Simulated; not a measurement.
# H₂Cl (doublet): trial inputs and their diagnosis at distance H1–H2 along a hydrogen transfer = 0.835 Å

2 inputs are run for H₂Cl (doublet) as typed; the log has to tell whether the result can be used and what must change.

Method: the settings change from run to run; program: unnamed code, Gaussian basis.

**1. What is computed**

The geometry derives from fragments relaxed apart (PBE0/def2-TZVP) and kept rigid, so it is no stationary point. A hydrogen atom is moved between rigid fragments.

3 atoms, charge 0, spin multiplicity 2.

Atoms are counted from 1 here; the program's logs count them from 0.

Bond lengths: H1–H2 0.835 Å, H2–Cl3 1.576 Å. Angles: H1–H2–Cl3 180.0°.

**2. Attempt 1**

in.yaml

```yaml
crystal:
  periodic: [false, false, false]
  atoms:
    - {symbol: H, position_ang: [0.000000, 0.000000, -1.082000]}
    - {symbol: H, position_ang: [0.000000, 0.000000, -0.247000]}
    - {symbol: Cl, position_ang: [0.000000, 0.000000, 1.329000]}
basis:
  gaussian: {orbitals: def2-SVP}
magnetization: {spin_polarized: false, initial_magnetization: 1}
hamiltonian: {pseudopotentials: {relativity: none}}
correlation: {method: sc_nevpt2, electrons: outside_noble_gas}
```

Started as:

```
$ dft run in.yaml --threads 1 --pin off --events-out ev --progress --plain --max-ram 2393MiB
```

The log of the run:

```text
Error: this correlation method needs an active space: name one as the reference
```

It took 0.03 s on 1 thread of Intel Xeon Platinum 8488C, shared host.

Diagnosis: The run was refused. This method needs an active space and has none. To mend it, add an active_space block.

**3. Attempt 2**

in.yaml

```yaml
crystal:
  periodic: [false, false, false]
  atoms:
    - {symbol: H, position_ang: [0.000000, 0.000000, -1.082000]}
    - {symbol: H, position_ang: [0.000000, 0.000000, -0.247000]}
    - {symbol: Cl, position_ang: [0.000000, 0.000000, 1.329000]}
basis:
  gaussian: {orbitals: 6-31G}
correlation: {active_space: {window: {electrons: 3, orbitals: 3}}}
magnetization: {spin_polarized: true, initial_magnetization: 1}
```

Launched as before.

The log of the run:

```text
Error: invalid value for `correlation.active_space`: it starts from restricted Hartree–Fock orbitals; set hamiltonian.xc: hf without magnetization.spin_polarized
```

Wall time 0.03 s (1 thread of Intel Xeon Platinum 8488C, shared host).

What is wrong: The run was refused. An active space is asked on unrestricted orbitals. Fix: drop spin_polarized: true.

**4. How the runs ended**

```csv
attempt,level,ended,cause,time
1,'sc_nevpt2'/def2-SVP,refused,this method needs an active space and has none,0.03 s
2,"CASSCF(3,3)/6-31G",refused,an active space is asked on unrestricted orbitals,0.03 s
```

2 refused.
